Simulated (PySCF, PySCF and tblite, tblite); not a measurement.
**CH3CH2CHFCH3 (C₄H₉F): conformers and averaged spectra**

Which conformers does CH3CH2CHFCH3 (C₄H₉F) (`CC[C@@H](C)F`) populate, and what do their averaged NMR parameters look like?

Programs: PySCF 2.14.0 with density-fitted response routines of our own, and tblite 0.8.0. All values are computed, except where a source is named. Atoms count from 0 throughout.

### 1 The starting structure

14 atoms, charge 0, multiplicity 1; geometry from: MMFF94s geometry.

Bonds of the start (Å): C0–C1 1.53, C0–H5 1.08, C0–H6 1.10, C0–H7 1.10, C1–C2 1.51, C1–H8 1.11, C1–H9 1.10, C2–C3 1.52, C2–F4 1.37, C2–H10 1.10, C3–H11 1.09, C3–H12 1.09, C3–H13 1.10.

### 2 GFN2-xTB relaxation, conformer 1

What the job is given:

```
{"job": {"xc": "GFN2-xTB", "basis": "xTB", "kind": "relax"}, "charge": 0, "multiplicity": 1}
C      1.922700     0.161400    -0.220100
C      0.585100    -0.446800     0.197600
C     -0.583100     0.410100    -0.213500
C     -1.920700    -0.202700     0.163800
F     -0.497000     1.618000     0.417400
H      2.741600    -0.473200     0.093400
H      1.963800     0.276400    -1.311100
H      2.059300     1.156600     0.236200
H      0.599100    -0.565600     1.299100
H      0.495900    -1.453600    -0.224800
H     -0.572900     0.597700    -1.297500
H     -2.748100     0.446700    -0.114100
H     -2.067600    -1.178900    -0.303000
H     -1.978800    -0.346600     1.254300
```

Command:

```console
$ OMP_NUM_THREADS=1 python ens_run.py task.json out
```

The driver reads the study from task.json and runs its stages one after another.

Log:

```text
step      E/eV     max force
  0    -486.83641    1.110
  1    -486.87160    0.326
  2    -486.87645    0.142
  3    -486.87838    0.121
  4    -486.87987    0.074
  5    -486.88044    0.055
  6    -486.88071    0.039
  7    -486.88071    0.039
  8    -486.88083    0.030
  9    -486.88114    0.026
 10    -486.88120    0.028
 11    -486.88137    0.028
 12    -486.88146    0.031
 13    -486.88155    0.020
 14    -486.88159    0.017
 15    -486.88163    0.016
 16    -486.88166    0.023
 17    -486.88171    0.025
 18    -486.88175    0.015
 19    -486.88178    0.014
 20    -486.88180    0.012
 21    -486.88183    0.020
 22    -486.88186    0.018
 23    -486.88190    0.019
 24    -486.88195    0.021
 25    -486.88202    0.023
 26    -486.88212    0.035
 27    -486.88224    0.032
 28    -486.88234    0.023
 29    -486.88241    0.024
 30    -486.88248    0.023
 31    -486.88257    0.031
 32    -486.88266    0.025
 33    -486.88272    0.019
 34    -486.88276    0.015
 35    -486.88278    0.014
 36    -486.88281    0.015
 37    -486.88285    0.015
 38    -486.88287    0.013
 39    -486.88289    0.010
 40    -486.88290    0.010
 41    -486.88291    0.010
 42    -486.88292    0.009
 43    -486.88292    0.005
 44    -486.88293    0.006
 45    -486.88293    0.009
 46    -486.88294    0.010
 47    -486.88295    0.009
 48    -486.88296    0.009
 49    -486.88297    0.010
 50    -486.88299    0.009
 51    -486.88300    0.008
 52    -486.88300    0.007
 53    -486.88301    0.009
 54    -486.88303    0.010
 55    -486.88304    0.008
 56    -486.88304    0.005
 57    -486.88305    0.005
 58    -486.88305    0.005
 59    -486.88305    0.006
 60    -486.88306    0.004
 61    -486.88306    0.004
```

Hardware: 1 thread of Arm Neoverse V2, shared host.

The energy fell by 0.047 eV, and the atoms moved 0.05 Å (root mean square).

**GFN2-xTB relaxation, conformer 2**

What the job is given:

```
{"job": {"xc": "GFN2-xTB", "basis": "xTB", "kind": "relax"}, "charge": 0, "multiplicity": 1}
C      1.588400     0.378800     0.340800
C      0.659600    -0.172700    -0.744200
C     -0.644400    -0.726900    -0.190500
C     -1.545900     0.340200     0.425900
F     -1.337200    -1.268700    -1.236400
H      1.772400    -0.366700     1.113700
H      2.539300     0.679900    -0.100200
H      1.152500     1.271300     0.821000
H      1.188900    -0.987700    -1.263700
H      0.460200     0.593100    -1.483200
H     -0.471400    -1.532900     0.520200
H     -2.517200    -0.108000     0.700300
H     -1.106000     0.756400     1.349900
H     -1.740000     1.143500    -0.275700
```

Log:

```text
step      E/eV     max force
  0    -486.83773    0.881
  1    -486.87168    0.221
  2    -486.87500    0.080
  3    -486.87585    0.079
  4    -486.87682    0.073
  5    -486.87760    0.065
  6    -486.87797    0.050
  7    -486.87816    0.046
  8    -486.87833    0.035
  9    -486.87833    0.035
 10    -486.87842    0.030
 11    -486.87854    0.024
 12    -486.87864    0.030
 13    -486.87880    0.028
 14    -486.87891    0.029
 15    -486.87901    0.030
 16    -486.87913    0.031
 17    -486.87930    0.040
 18    -486.87947    0.034
 19    -486.87957    0.022
 20    -486.87963    0.022
 21    -486.87969    0.021
 22    -486.87974    0.019
 23    -486.87979    0.019
 24    -486.87984    0.016
 25    -486.87989    0.017
 26    -486.87993    0.017
 27    -486.87996    0.014
 28    -486.87998    0.011
 29    -486.87999    0.009
 30    -486.88001    0.012
 31    -486.88002    0.014
 32    -486.88005    0.015
 33    -486.88007    0.014
 34    -486.88010    0.015
 35    -486.88013    0.017
 36    -486.88018    0.018
 37    -486.88022    0.016
 38    -486.88026    0.014
 39    -486.88029    0.012
 40    -486.88031    0.010
 41    -486.88032    0.008
 42    -486.88033    0.007
 43    -486.88034    0.007
 44    -486.88034    0.008
 45    -486.88035    0.008
 46    -486.88036    0.008
 47    -486.88037    0.010
 48    -486.88039    0.010
 49    -486.88040    0.008
 50    -486.88041    0.009
 51    -486.88042    0.010
 52    -486.88043    0.013
 53    -486.88046    0.014
 54    -486.88048    0.011
 55    -486.88049    0.010
 56    -486.88050    0.010
 57    -486.88052    0.013
 58    -486.88053    0.012
 59    -486.88055    0.012
 60    -486.88057    0.012
 61    -486.88059    0.014
 62    -486.88061    0.016
 63    -486.88063    0.017
 64    -486.88065    0.016
 65    -486.88066    0.013
 66    -486.88067    0.011
 67    -486.88069    0.013
 68    -486.88071    0.008
 69    -486.88071    0.005
 70    -486.88072    0.003
```

Hardware: 1 thread of Arm Neoverse V2, shared host.

The energy fell by 0.043 eV, and the atoms moved 0.06 Å (root mean square).

**GFN2-xTB relaxation, conformer 3**

What the job is given:

```
{"job": {"xc": "GFN2-xTB", "basis": "xTB", "kind": "relax"}, "charge": 0, "multiplicity": 1}
C     -1.502300    -0.464800    -0.407000
C     -0.756300     0.535800     0.451500
C      0.711600     0.727100     0.042900
C      1.546700    -0.521100     0.091600
F      0.724200     1.198400    -1.231700
H     -1.116800    -1.475500    -0.300600
H     -2.564100    -0.485400    -0.114500
H     -1.456900    -0.176200    -1.458600
H     -0.790400     0.204900     1.508700
H     -1.269500     1.496600     0.401200
H      1.153000     1.499200     0.670700
H      2.583700    -0.293300    -0.144500
H      1.516700    -0.978100     1.106600
H      1.219800    -1.268100    -0.638400
```

Log:

```text
step      E/eV     max force
  0    -486.79782    1.281
  1    -486.84354    0.236
  2    -486.84654    0.116
  3    -486.84769    0.093
  4    -486.84870    0.085
  5    -486.84931    0.083
  6    -486.84959    0.040
  7    -486.84959    0.040
  8    -486.84968    0.028
  9    -486.84989    0.028
 10    -486.84995    0.030
 11    -486.85010    0.026
 12    -486.85020    0.029
 13    -486.85032    0.026
 14    -486.85043    0.029
 15    -486.85054    0.028
 16    -486.85063    0.025
 17    -486.85071    0.026
 18    -486.85080    0.026
 19    -486.85087    0.020
 20    -486.85093    0.023
 21    -486.85098    0.020
 22    -486.85103    0.017
 23    -486.85106    0.014
 24    -486.85109    0.015
 25    -486.85113    0.019
 26    -486.85117    0.019
 27    -486.85124    0.024
 28    -486.85133    0.027
 29    -486.85140    0.021
 30    -486.85147    0.022
 31    -486.85152    0.019
 32    -486.85156    0.018
 33    -486.85160    0.018
 34    -486.85164    0.022
 35    -486.85168    0.021
 36    -486.85172    0.018
 37    -486.85176    0.015
 38    -486.85181    0.018
 39    -486.85185    0.017
 40    -486.85188    0.014
 41    -486.85191    0.015
 42    -486.85195    0.019
 43    -486.85199    0.018
 44    -486.85203    0.016
 45    -486.85205    0.013
 46    -486.85207    0.010
 47    -486.85208    0.008
 48    -486.85208    0.007
 49    -486.85209    0.006
 50    -486.85209    0.005
 51    -486.85210    0.004
 52    -486.85210    0.004
 53    -486.85210    0.004
 54    -486.85210    0.004
```

The energy fell by 0.054 eV, and the atoms moved 0.05 Å (root mean square).

### 3 DFT optimisation, conformer 1: PBE0-D3(BJ)/def2-SVP

What the job is given:

```
{"job": {"kind": "geom", "xc": "PBE0", "basis": "def2-SVP", "d3": "d3bj", "grid": 1, "maxiter": 40}, "charge": 0, "multiplicity": 1}
C      1.922188     0.154589    -0.235034
C      0.600148    -0.446501     0.228166
C     -0.592028     0.407463    -0.194770
C     -1.930088    -0.218937     0.166616
F     -0.502399     1.639118     0.437548
H      2.756748    -0.445512     0.118483
H      1.962832     0.198640    -1.321457
H      2.030370     1.163437     0.155658
H      0.595854    -0.529176     1.316871
H      0.472904    -1.445376    -0.192134
H     -0.544485     0.630630    -1.269301
H     -2.738338     0.465351    -0.079451
H     -2.067514    -1.143576    -0.385949
H     -1.966871    -0.430621     1.232587
```

Log:

```text
step   0  E = -257.21780151  max force = 0.015768
step   1  E = -257.21926861  max force = 0.002629
step   2  E = -257.21930402  max force = 0.000504
step   3  E = -257.21931155  max force = 0.000232
optimisation converged
```

Run time: 16 s. Hardware: 1 thread of Arm Neoverse V2, shared host; peak memory 0.48 GiB.

Relaxing gained 0.041 eV and moved the atoms by 0.05 Å on average (rms).

### 4 DFT optimisation, conformer 2: PBE0-D3(BJ)/def2-SVP

What the job is given:

```
{"job": {"kind": "geom", "xc": "PBE0", "basis": "def2-SVP", "d3": "d3bj", "grid": 1, "maxiter": 40}, "charge": 0, "multiplicity": 1}
C      1.598611     0.361832     0.345794
C      0.660666    -0.151860    -0.738191
C     -0.643714    -0.707499    -0.171293
C     -1.566498     0.351063     0.410665
F     -1.316965    -1.351826    -1.201168
H      1.811480    -0.420926     1.070620
H      2.537842     0.682409    -0.097720
H      1.164672     1.209481     0.869635
H      1.150916    -0.952380    -1.296713
H      0.426344     0.649441    -1.441972
H     -0.436455    -1.490078     0.571600
H     -2.520351    -0.099635     0.674169
H     -1.123960     0.782862     1.302731
H     -1.743268     1.136643    -0.320322
```

Log:

```text
step   0  E = -257.21688438  max force = 0.015152
step   1  E = -257.21822272  max force = 0.003226
step   2  E = -257.21825546  max force = 0.000555
step   3  E = -257.21826321  max force = 0.000187
optimisation converged
```

Wall time 16 s (1 thread of Arm Neoverse V2, shared host); peak memory 0.48 GiB.

Relaxing gained 0.038 eV and moved the atoms by 0.04 Å on average (rms).

### 5 DFT optimisation, conformer 3: PBE0-D3(BJ)/def2-SVP

What the job is given:

```
{"job": {"kind": "geom", "xc": "PBE0", "basis": "def2-SVP", "d3": "d3bj", "grid": 1, "maxiter": 40}, "charge": 0, "multiplicity": 1}
C     -1.497722    -0.484605    -0.399658
C     -0.761847     0.532592     0.465943
C      0.698982     0.731553     0.059667
C      1.537797    -0.536681     0.077316
F      0.734646     1.264892    -1.220630
H     -1.125355    -1.491034    -0.227358
H     -2.559471    -0.470817    -0.166138
H     -1.373145    -0.238320    -1.451422
H     -0.785696     0.227164     1.513328
H     -1.263022     1.499570     0.384110
H      1.156385     1.497182     0.702459
H      2.567588    -0.301873    -0.180895
H      1.512754    -0.979542     1.068660
H      1.157426    -1.250554    -0.647549
```

Log:

```text
step   0  E = -257.21694567  max force = 0.014798
step   1  E = -257.21825593  max force = 0.001899
step   2  E = -257.21828220  max force = 0.000299
step   3  E = -257.21828737  max force = 0.000175
optimisation converged
```

Run time: 15 s. Hardware: 1 thread of Arm Neoverse V2, shared host; peak memory 0.49 GiB.

The energy fell by 0.037 eV, and the atoms moved 0.05 Å (root mean square).

### 6 Shieldings, conformer 1: PBE0/pcSseg-1

What the job is given:

```
{"job": {"xc": "PBE0", "basis": "pcSseg-1", "kind": "nmr", "pop": true}, "charge": 0, "multiplicity": 1}
C      1.921779     0.079724    -0.266068
C      0.590319    -0.517089     0.157380
C     -0.597758     0.345638    -0.221292
C     -1.931128    -0.230047     0.194674
F     -0.448952     1.588096     0.378408
H      2.766113    -0.535758     0.077324
H      1.993007     0.164746    -1.362226
H      2.040142     1.088225     0.155585
H      0.568629    -0.663781     1.250993
H      0.449089    -1.513805    -0.293341
H     -0.589330     0.522326    -1.313716
H     -2.743936     0.467216    -0.053421
H     -2.121393    -1.182673    -0.321319
H     -1.949865    -0.412457     1.279925
```

Log:

```text
coarse grid: 11016 points
cycle   1  E = -257.2807091113  dE =  2.667e-01  |g| = 5.289e-01  |ddm| = 2.972e+00
cycle   2  E = -257.2562476827  dE =  2.446e-02  |g| = 6.862e-01  |ddm| = 8.442e-01
cycle   3  E = -257.3358890657  dE = -7.964e-02  |g| = 6.581e-02  |ddm| = 4.806e-01
cycle   4  E = -257.3365935653  dE = -7.045e-04  |g| = 2.640e-02  |ddm| = 5.608e-02
cycle   5  E = -257.3367399554  dE = -1.464e-04  |g| = 2.929e-03  |ddm| = 2.102e-02
cycle   6  E = -257.3367414463  dE = -1.491e-06  |g| = 9.973e-04  |ddm| = 2.656e-03
final grid: 104784 points
cycle   7  E = -257.3735356565  dE = -3.323e-05  |g| = 8.457e-03  |ddm| = 2.190e-02
cycle   8  E = -257.3735271021  dE =  8.554e-06  |g| = 1.083e-02  |ddm| = 1.416e-02
cycle   9  E = -257.3735529655  dE = -2.586e-05  |g| = 1.063e-03  |ddm| = 7.543e-03
cycle  10  E = -257.3735531431  dE = -1.776e-07  |g| = 1.912e-04  |ddm| = 8.210e-04
cycle  11  E = -257.3735531486  dE = -5.502e-09  |g| = 3.370e-05  |ddm| = 1.257e-04
cycle  12  E = -257.3735531488  dE = -2.132e-10  |g| = 1.514e-05  |ddm| = 3.777e-05
converged SCF energy = -257.3735531488

GIAO shielding tensors (ppm)
atom      isotropic    diamagn.    paramagn.     s11        s22        s33       span
  0 C      172.275     245.818     -73.542    159.262    171.988    185.576     26.314
  1 C      151.072     249.650     -98.577    140.142    143.349    169.726     29.585
  2 C       93.556     243.082    -149.526     60.594     80.013    140.062     79.468
  3 C      160.865     247.785     -86.920    143.773    153.539    185.284     41.511
  4 F      382.616     475.694     -93.078    364.565    381.763    401.521     36.956
  5 H       30.245      28.100       2.145     25.673     27.653     37.408     11.735
  6 H       30.463      29.215       1.248     26.400     28.102     36.886     10.486
  7 H       29.773      29.265       0.508     24.973     29.203     35.144     10.171
  8 H       29.905      31.631      -1.726     25.734     29.941     34.041      8.308
  9 H       30.151      31.724      -1.574     25.173     30.200     35.080      9.907
 10 H       27.057      31.053      -3.996     25.333     25.864     29.974      4.641
 11 H       29.613      28.228       1.385     25.745     27.168     35.928     10.183
 12 H       30.379      29.326       1.053     26.456     28.352     36.329      9.873
 13 H       30.017      29.476       0.541     26.648     28.605     34.797      8.149
```

Run time: 9 s. Hardware: 1 thread of Arm Neoverse V2, shared host; peak memory 0.68 GiB.

Key values: HOMO -8.96 eV, LUMO 1.51 eV; dipole 1.81 D.

### 7 Shieldings, conformer 2: PBE0/pcSseg-1

What the job is given:

```
{"job": {"xc": "PBE0", "basis": "pcSseg-1", "kind": "nmr", "pop": false}, "charge": 0, "multiplicity": 1}
C      1.439340     0.314643     0.329696
C      0.541177    -0.195897    -0.784866
C     -0.779868    -0.769876    -0.305519
C     -1.716318     0.234298     0.325540
F     -1.420357    -1.332966    -1.396416
H      1.643883    -0.471885     1.074026
H      2.408152     0.649937    -0.068136
H      0.992940     1.168148     0.862575
H      1.053537    -0.991605    -1.349538
H      0.325591     0.607423    -1.509916
H     -0.580686    -1.593114     0.406944
H     -2.665478    -0.249480     0.596713
H     -1.279340     0.667921     1.236474
H     -1.933049     1.050264    -0.381101
```

Log:

```text
coarse grid: 11016 points
cycle   1  E = -257.2805547977  dE =  2.681e-01  |g| = 5.239e-01  |ddm| = 2.965e+00
cycle   2  E = -257.2593205980  dE =  2.123e-02  |g| = 6.687e-01  |ddm| = 8.539e-01
cycle   3  E = -257.3342972253  dE = -7.498e-02  |g| = 6.029e-02  |ddm| = 4.812e-01
cycle   4  E = -257.3348513606  dE = -5.541e-04  |g| = 2.762e-02  |ddm| = 5.429e-02
cycle   5  E = -257.3350125809  dE = -1.612e-04  |g| = 2.933e-03  |ddm| = 2.313e-02
cycle   6  E = -257.3350142384  dE = -1.657e-06  |g| = 9.575e-04  |ddm| = 2.949e-03
final grid: 104784 points
cycle   7  E = -257.3723429289  dE = -3.250e-05  |g| = 8.332e-03  |ddm| = 2.113e-02
cycle   8  E = -257.3723332680  dE =  9.661e-06  |g| = 1.098e-02  |ddm| = 1.410e-02
cycle   9  E = -257.3723594742  dE = -2.621e-05  |g| = 1.062e-03  |ddm| = 7.812e-03
cycle  10  E = -257.3723596505  dE = -1.763e-07  |g| = 2.061e-04  |ddm| = 8.837e-04
cycle  11  E = -257.3723596570  dE = -6.529e-09  |g| = 3.386e-05  |ddm| = 1.371e-04
cycle  12  E = -257.3723596572  dE = -2.357e-10  |g| = 1.217e-05  |ddm| = 3.740e-05
converged SCF energy = -257.3723596572

GIAO shielding tensors (ppm)
atom      isotropic    diamagn.    paramagn.     s11        s22        s33       span
  0 C      173.248     248.342     -75.094    165.646    169.143    184.955     19.309
  1 C      152.012     247.869     -95.857    137.621    148.830    169.584     31.963
  2 C       93.032     243.853    -150.820     56.149     74.366    148.582     92.433
  3 C      163.648     249.154     -85.506    150.823    155.901    184.221     33.399
  4 F      365.869     472.915    -107.045    336.936    370.995    389.677     52.740
  5 H       30.618      30.093       0.525     26.633     28.358     36.864     10.231
  6 H       30.147      28.696       1.451     25.749     27.330     37.361     11.613
  7 H       30.617      30.748      -0.130     25.956     29.859     36.037     10.081
  8 H       29.460      30.290      -0.830     24.934     28.749     34.696      9.762
  9 H       30.009      30.973      -0.963     26.629     29.084     34.315      7.686
 10 H       27.018      30.599      -3.581     24.641     27.163     29.250      4.610
 11 H       29.690      28.342       1.348     25.918     27.177     35.975     10.057
 12 H       30.148      30.592      -0.444     25.473     29.729     35.242      9.769
 13 H       30.290      29.799       0.490     27.050     28.386     35.434      8.384
```

Wall time 8.4 s (1 thread of Arm Neoverse V2, shared host); peak memory 0.68 GiB.

This run: HOMO -8.95 eV, LUMO 1.43 eV; dipole 1.90 D.

### 8 Shieldings, conformer 3: PBE0/pcSseg-1

What the job is given:

```
{"job": {"xc": "PBE0", "basis": "pcSseg-1", "kind": "nmr", "pop": false}, "charge": 0, "multiplicity": 1}
C     -1.544352    -0.436071    -0.535870
C     -0.777180     0.547181     0.334077
C      0.688305     0.702289    -0.038656
C      1.518032    -0.557756     0.063756
F      0.760529     1.165958    -1.344371
H     -1.192965    -1.470695    -0.403351
H     -2.617418    -0.420457    -0.295386
H     -1.431624    -0.175324    -1.598473
H     -0.833328     0.257424     1.397012
H     -1.241110     1.544457     0.261938
H      1.133962     1.487004     0.599444
H      2.564398    -0.346117    -0.198574
H      1.490727    -0.959312     1.087658
H      1.145424    -1.330450    -0.624203
```

Log:

```text
coarse grid: 11016 points
cycle   1  E = -257.2792177847  dE =  2.665e-01  |g| = 5.312e-01  |ddm| = 2.968e+00
cycle   2  E = -257.2530559511  dE =  2.616e-02  |g| = 6.929e-01  |ddm| = 8.599e-01
cycle   3  E = -257.3348928591  dE = -8.184e-02  |g| = 6.211e-02  |ddm| = 4.942e-01
cycle   4  E = -257.3354854595  dE = -5.926e-04  |g| = 2.772e-02  |ddm| = 5.486e-02
cycle   5  E = -257.3356448166  dE = -1.594e-04  |g| = 3.490e-03  |ddm| = 2.272e-02
cycle   6  E = -257.3356472169  dE = -2.400e-06  |g| = 8.511e-04  |ddm| = 3.514e-03
final grid: 104784 points
cycle   7  E = -257.3722866104  dE = -2.958e-05  |g| = 8.159e-03  |ddm| = 2.120e-02
cycle   8  E = -257.3722776456  dE =  8.965e-06  |g| = 1.065e-02  |ddm| = 1.390e-02
cycle   9  E = -257.3723026341  dE = -2.499e-05  |g| = 9.611e-04  |ddm| = 7.501e-03
cycle  10  E = -257.3723027759  dE = -1.419e-07  |g| = 2.042e-04  |ddm| = 7.779e-04
cycle  11  E = -257.3723027824  dE = -6.444e-09  |g| = 3.281e-05  |ddm| = 1.446e-04
cycle  12  E = -257.3723027826  dE = -2.186e-10  |g| = 1.049e-05  |ddm| = 3.772e-05
converged SCF energy = -257.3723027826

GIAO shielding tensors (ppm)
atom      isotropic    diamagn.    paramagn.     s11        s22        s33       span
  0 C      177.955     247.047     -69.093    171.915    176.844    185.106     13.191
  1 C      153.901     248.569     -94.668    141.957    151.775    167.971     26.014
  2 C       95.931     242.282    -146.352     61.099     78.551    148.142     87.043
  3 C      165.212     249.134     -83.922    145.105    165.782    184.748     39.644
  4 F      384.467     475.194     -90.728    345.089    376.448    431.864     86.775
  5 H       30.352      30.262       0.090     25.510     29.500     36.047     10.537
  6 H       30.431      28.390       2.041     25.882     27.727     37.683     11.801
  7 H       30.026      29.548       0.479     25.252     29.106     35.721     10.469
  8 H       30.183      31.204      -1.021     26.461     28.325     35.763      9.302
  9 H       29.395      30.284      -0.889     24.759     28.168     35.257     10.498
 10 H       26.598      29.903      -3.306     24.603     25.198     29.993      5.390
 11 H       29.766      28.517       1.250     25.944     27.348     36.007     10.064
 12 H       30.649      30.025       0.624     26.489     28.473     36.984     10.496
 13 H       29.727      30.461      -0.734     25.654     29.852     33.674      8.021
```

Run time: 8.2 s. Hardware: 1 thread of Arm Neoverse V2, shared host; peak memory 0.68 GiB.

In short: HOMO -8.97 eV, LUMO 1.39 eV; dipole 1.80 D.

(Continued in part 2 of 3.)
